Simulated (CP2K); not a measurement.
**C3H8O (SMILES CCCO): PBE0/TZV2P-MOLOPT-PBE0-GTH (core potential)**

Aim: the energy change on altering one bond length of C3H8O at PBE0/TZV2P-MOLOPT-PBE0-GTH (core potential), from 2 runs. 

The calculation is run with CP2K 2026.2.

**1. The structure to begin with**

C3H8O: 12 atoms, total charge 0, spin state singlet. SMILES: `CCCO`. Geometry: relaxed at PBE0-D4/def2-TZVP. This is one conformer, not always the lowest.

Bond lengths: C1–C2 1.519 Å, C2–C3 1.516 Å, C3–O4 1.412 Å, C1–H5 1.094 Å, C1–H6 1.092 Å, C1–H7 1.093 Å, C2–H8 1.097 Å, C2–H9 1.094 Å, C3–H10 1.101 Å, C3–H11 1.094 Å, O4–H12 0.961 Å. Some angles: C1–C2–C3 112.3°, C2–C3–O4 113.3°, C1–C2–H8 109.7°, C1–C2–H9 110.5°, C3–C2–H8 109.0°, C3–C2–H9 108.6°, C2–C1–H5 111.3°, C2–C1–H6 111.4°, C2–C1–H7 111.1°, C2–C3–H10 109.8°.

**2. The energy at PBE0/TZV2P-MOLOPT-PBE0-GTH (core potential)**

The input, mol.inp:

```
&FORCE_EVAL
  METHOD QS
  &DFT
    BASIS_SET_FILE_NAME BASIS_MOLOPT_UZH
    BASIS_SET_FILE_NAME BASIS_ADMM_UZH
    POTENTIAL_FILE_NAME POTENTIAL_UZH
    CHARGE 0
    MULTIPLICITY 1
    &QS
      METHOD GPW
      EPS_DEFAULT 1.0E-10
    &END
    &MGRID
      CUTOFF 400
      REL_CUTOFF 50
      NGRIDS 4
    &END
    &POISSON
      PERIODIC NONE
      POISSON_SOLVER MULTIPOLE
    &END
    &SCF
      SCF_GUESS ATOMIC
      EPS_SCF 1.0E-06
      MAX_SCF 150
      ADDED_MOS 3
      &DIAGONALIZATION
        ALGORITHM STANDARD
      &END
      &MIXING
        METHOD DIRECT_P_MIXING
        ALPHA 0.4
      &END
    &END
    &XC
      &XC_FUNCTIONAL
        &PBE
          SCALE_X 0.75
          SCALE_C 1.0
        &END
      &END
      &HF
        FRACTION 0.25
        &SCREENING
          EPS_SCHWARZ 1.0E-09
          SCREEN_ON_INITIAL_P F
        &END
        &INTERACTION_POTENTIAL
          POTENTIAL_TYPE COULOMB
        &END
        &MEMORY
          MAX_MEMORY 1050
        &END
      &END
    &END
    &AUXILIARY_DENSITY_MATRIX_METHOD
      ADMM_TYPE ADMMS
      EXCH_CORRECTION_FUNC PBEX
    &END
    &PRINT
      &MOMENTS
        PERIODIC F
        REFERENCE COM
        MAX_MOMENT 1
      &END
      &MO ON
        ENERGIES T
        OCCUPATION_NUMBERS T
        NDIGITS 6
        &EACH
          QS_SCF 0
        &END
        ADD_LAST NUMERIC
      &END
      &HIRSHFELD OFF
      &END
    &END
  &END
  &SUBSYS
    &CELL
      ABC [angstrom] 10.3 11.1 9.5
      PERIODIC NONE
    &END
    &COORD
      UNIT bohr
      C     -1.8313336     2.1527760    -0.4733764
      C     -0.3059467     0.2150508     0.9955077
      C      1.5157493    -1.2302117    -0.6774668
      O      3.0286641    -2.9695156     0.6649946
      H     -2.9406028     1.2587466    -1.9702285
      H     -3.1422366     3.1673700     0.7543787
      H     -0.5980983     3.5517403    -1.3632484
      H     -1.5868030    -1.1298672     1.9182610
      H      0.7713862     1.1325129     2.5038871
      H      0.4677072    -2.1780983    -2.2034207
      H      2.8359120     0.0805023    -1.5779213
      H      1.9313001    -4.1551298     1.4928836
    &END
    &TOPOLOGY
      &CENTER_COORDINATES
      &END
    &END
    &KIND C
      BASIS_SET ORB TZV2P-MOLOPT-PBE0-GTH-q4
      BASIS_SET AUX_FIT admm-tzp-q4
      POTENTIAL GTH-PBE0-q4
    &END
    &KIND O
      BASIS_SET ORB TZV2P-MOLOPT-PBE0-GTH-q6
      BASIS_SET AUX_FIT admm-tzp-q6
      POTENTIAL GTH-PBE0-q6
    &END
    &KIND H
      BASIS_SET ORB TZV2P-MOLOPT-PBE0-GTH-q1
      BASIS_SET AUX_FIT admm-tzp-q1
      POTENTIAL GTH-PBE0-q1
    &END
  &END
&END
&GLOBAL
  PROJECT_NAME mol
  RUN_TYPE ENERGY
  PRINT_LEVEL MEDIUM
&END
```

Launch:

```
$ OMP_NUM_THREADS=1 cp2k.psmp -i mol.inp > mol.out 2>&1
```

Log, shortened:

```text
CP2K| version string:                                       CP2K version 2026.2
[...]
 GLOBAL| Method name                                                        CP2K
[...]
 GLOBAL| Run type                                                         ENERGY
[...]
 DFT| Spin restricted Kohn-Sham (RKS) calculation                            RKS
 DFT| Multiplicity                                                             1
[...]
 DFT| Charge                                                                   0
[...]
 FUNCTIONAL| PBE:
 QS| Method:                                                                 GPW
[...]
 QS| Density cutoff [a.u.]:                                                200.0
[...]
 QS| Relative density cutoff [a.u.]:                                        25.0
[...]
                             - Atoms:                                         12
[...]
                             - Spherical basis functions:                    228
[...]
 Number of electrons:                                                         26
[...]
     1 P_Mix/Diag. 0.40E+00    5.7     2.33724118       -34.3155324686 -3.43E+01
[...]
    15 DIIS/Diag.  0.61E-06    3.1     0.00000056       -37.8557741125 -3.03E-12
  *** SCF run converged in    15 steps ***
[...]
  Overlap energy of the core charge distribution:               0.00000223995698
  Self energy of the core charge distribution:                -92.22656587124220
  Core Hamiltonian energy:                                     28.42582713810028
  Hartree energy:                                              37.61603662754399
  Exchange-correlation energy:                                 -8.98363791165275
  Hartree-Fock Exchange energy:                                -2.68743633523497
  Total energy:                                               -37.85577411252869
[...]
                     Mulliken Population Analysis
 #  Atom  Element  Kind  Atomic population                           Net charge
       1     C        1          4.153994                             -0.153994
       2     C        1          4.081774                             -0.081774
       3     C        1          3.947306                              0.052694
       4     O        2          6.271566                             -0.271566
       5     H        3          0.952938                              0.047062
       6     H        3          0.942888                              0.057112
       7     H        3          0.951349                              0.048651
       8     H        3          0.963213                              0.036787
       9     H        3          0.942782                              0.057218
      10     H        3          0.963160                              0.036840
      11     H        3          0.943970                              0.056030
      12     H        3          0.885059                              0.114941
[...]
  Dipole moment [Debye]
    X= -0.1750631E+01 Y=  0.1437721E+00 Z=  0.4094001E-01  Total=      1.7570019
 ENERGY| Total FORCE_EVAL ( QS ) energy [hartree]            -37.855774112528685
[...]
```

It took 52 s on 1 thread of Arm Neoverse V1, shared host; peak memory 1 GiB.

**3. The distorted shape at the same level**

The input, calc.inp:

```
&global
   project_name calc
   run_type ENERGY
   print_level MEDIUM
&end global

&force_eval
   method QS
   &dft
      basis_set_file_name BASIS_MOLOPT_UZH
      basis_set_file_name BASIS_ADMM_UZH
      potential_file_name POTENTIAL_UZH
      &qs
         method GPW
         eps_default 1.0E-10
      &end qs
      &mgrid
         cutoff 400
         rel_cutoff 50
         ngrids 4
      &end mgrid
      ! cluster boundary conditions
      &poisson
         periodic NONE
         poisson_solver MULTIPOLE
      &end poisson
      ! self-consistent field
      &scf
         scf_guess ATOMIC
         eps_scf 1.0E-06
         max_scf 80
         added_mos 3
         &diagonalization
            algorithm STANDARD
         &end diagonalization
         &mixing
            method DIRECT_P_MIXING
            alpha 0.4
         &end mixing
      &end scf
      &xc
         &xc_functional
            &pbe
               scale_x 0.75
               scale_c 1.0
            &end pbe
         &end xc_functional
         ! exact exchange
         &hf
            fraction 0.25
            &screening
               eps_schwarz 1.0E-09
            &end screening
            &memory
               max_memory 1050
            &end memory
         &end hf
      &end xc
      &auxiliary_density_matrix_method
         admm_type ADMMS
         exch_correction_func PBEX
      &end auxiliary_density_matrix_method
      ! extra output
      &print
         &moments
            periodic F
            reference COM
            max_moment 1
         &end moments
         &mo ON
            energies T
            occupation_numbers T
            ndigits 6
            &each
               qs_scf 0
            &end each
            add_last NUMERIC
         &end mo
         &hirshfeld OFF
         &end hirshfeld
      &end print
   &end dft
   ! structure
   &subsys
      &cell
         abc 10.3 11.6 9.5
         periodic NONE
      &end cell
      &coord
         C      4.210950     7.349809     4.420000
         C      5.018150     6.324410     5.197300
         C      5.982150     5.559610     4.312000
         O      6.782750     4.639210     5.022400
         H      3.623950     6.876710     3.627900
         H      3.517250     7.886709     5.069700
         H      4.863550     8.090110     3.949100
         H      4.340350     5.612709     5.685600
         H      5.588250     6.809910     5.995500
         H      5.427550     5.058010     3.504500
         H      6.680750     6.253210     3.835500
         H      5.737491     3.509890     5.810980
      &end coord
      &kind C
         basis_set ORB TZV2P-MOLOPT-PBE0-GTH-q4
         basis_set AUX_FIT admm-tzp-q4
         potential GTH-PBE0-q4
      &end kind
      &kind O
         basis_set ORB TZV2P-MOLOPT-PBE0-GTH-q6
         basis_set AUX_FIT admm-tzp-q6
         potential GTH-PBE0-q6
      &end kind
      &kind H
         basis_set ORB TZV2P-MOLOPT-PBE0-GTH-q1
         basis_set AUX_FIT admm-tzp-q1
         potential GTH-PBE0-q1
      &end kind
   &end subsys
&end force_eval
```

Launch:

```
$ OMP_NUM_THREADS=1 cp2k.psmp -i calc.inp -o calc.out
```

Log, shortened:

```text
CP2K| version string:                                       CP2K version 2026.2
[...]
 GLOBAL| Method name                                                        CP2K
[...]
 GLOBAL| Run type                                                         ENERGY
[...]
 DFT| Spin restricted Kohn-Sham (RKS) calculation                            RKS
 DFT| Multiplicity                                                             1
[...]
 DFT| Charge                                                                   0
[...]
 FUNCTIONAL| PBE:
 QS| Method:                                                                 GPW
[...]
 QS| Density cutoff [a.u.]:                                                200.0
[...]
 QS| Relative density cutoff [a.u.]:                                        25.0
[...]
                             - Atoms:                                         12
[...]
                             - Spherical basis functions:                    228
[...]
 Number of electrons:                                                         26
[...]
     1 P_Mix/Diag. 0.40E+00    5.7     1.87251320       -34.2876066865 -3.43E+01
[...]
    19 DIIS/Diag.  0.21E-06    3.2     0.00000050       -37.7149914080 -5.40E-13
  *** SCF run converged in    19 steps ***
[...]
  Overlap energy of the core charge distribution:               0.00000220264255
  Self energy of the core charge distribution:                -92.22656587124220
  Core Hamiltonian energy:                                     27.91950989327060
  Hartree energy:                                              38.04850556377194
  Exchange-correlation energy:                                 -8.83186189693623
  Hartree-Fock Exchange energy:                                -2.62458129951298
  Total energy:                                               -37.71499140800633
[...]
  Dipole moment [Debye]
    X= -0.1838605E+01 Y=  0.3016669E+00 Z= -0.6427893E-01  Total=      1.8642966
 ENERGY| Total FORCE_EVAL ( QS ) energy [hartree]            -37.714991408006327
[...]
```

It took 68 s on 1 thread of Arm Neoverse V1, shared host; peak memory 1.1 GiB.

**4. Summary of results**

Level: PBE0/TZV2P-MOLOPT-PBE0-GTH (core potential).

```
                                                          quantity         value
                                         first shape: total energy  -37.85577 Eh
                                        first shape: dipole moment        1.76 D
                                          first shape: HOMO energy      -7.69 eV
                                          first shape: LUMO energy       1.92 eV
                                        first shape: HOMO–LUMO gap       9.61 eV
                                     distorted shape: total energy  -37.71499 Eh
                                    distorted shape: dipole moment        1.86 D
                                      distorted shape: HOMO energy      -7.44 eV
                                      distorted shape: LUMO energy      -3.14 eV
                                    distorted shape: HOMO–LUMO gap       4.29 eV
energy change with the O4–H12 bond stretched from 0.961 to 1.729 Å      3.831 eV
```

What this shows: With the O4–H12 bond stretched from 0.961 to 1.729 Å the energy rises by 3.83 eV (88 kcal/mol). A restricted reference can't describe the breaking bond well at this length.
